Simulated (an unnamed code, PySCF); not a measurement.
Pair of molecules: NH3 (SMILES N) (first 4 atoms) with C2H4 (SMILES C=C); geometry from B3LYP-D3(BJ)/def2-TZVP, rigid monomers moved along the line of their centres of mass till N1···H10 is 2.87 Å.
(charge 0, multiplicity 1):
```xyz
10

N      0.123    -0.087    -0.166
H      0.329     0.708    -0.760
H      0.724    -0.849    -0.460
H     -0.833    -0.365    -0.354
C     -0.450    -0.295     4.515
C      0.344     0.439     3.748
H     -1.141    -1.014     4.091
H     -0.445    -0.210     5.596
H      1.033     1.156     4.182
H      0.338     0.350     2.667
```

Quantity: the interaction energy.

Interaction energies are E(AB) − E(A) − E(B) at the monomers' geometry in the complex; basis-set methods are counterpoise corrected.

Correlated levels freeze the cores. CBS(a, b) extrapolates the correlation energy as X⁻³ and adds the Hartree–Fock energy of set b.

Codes used: unnamed code (Gaussian orbitals); PySCF for the dispersion terms. Values without a source in brackets are computed.

Costs are ratios of core time to PBE/def2-TZVPPD (roughly 5 s), for whole runs (searches for the state included, and forces where a run took them) on one shared machine, so rough; each difference counts from -1.22 kcal/mol (MP2/CBS(aug-cc-pVDZ, aug-cc-pVTZ) + ΔCCSD(T)/aug-cc-pVDZ, a level with limits of its own).

```
level                      basis functions  cost
-------------------------  ---------------  ----
PBE/def2-TZVPPD                        230    ×1
PBE-D3(BJ)/def2-TZVPPD                 230    ×1
MP2/aug-cc-pVTZ                        299    ×1
B3LYP/def2-TZVPPD                      230    ×1
B3LYP-D3(BJ)/def2-TZVPPD               230    ×1
PBE0/def2-TZVPPD                       230    ×2
PBE0-D3(BJ)/def2-TZVPPD                230    ×2
r2SCAN/def2-TZVPPD                     230    ×2
r2SCAN-D3(BJ)/def2-TZVPPD              230    ×2
wB97M-V/def2-TZVPPD                    230    ×3
wB97X-V/def2-TZVPPD                    230    ×3
CCSD(T)/aug-cc-pVDZ                    132    ×7
```

Each difference (kcal/mol): PBE/def2-TZVPPD 0.12; PBE-D3(BJ)/def2-TZVPPD -0.23; MP2/aug-cc-pVTZ 0.05; B3LYP/def2-TZVPPD 0.52; B3LYP-D3(BJ)/def2-TZVPPD 0.03; PBE0/def2-TZVPPD 0.17; PBE0-D3(BJ)/def2-TZVPPD -0.18; r2SCAN/def2-TZVPPD 0.34; r2SCAN-D3(BJ)/def2-TZVPPD 0.15; wB97M-V/def2-TZVPPD 0.03; wB97X-V/def2-TZVPPD -0.02; CCSD(T)/aug-cc-pVDZ 0.11.

The unnamed code is a program for electronic structure.
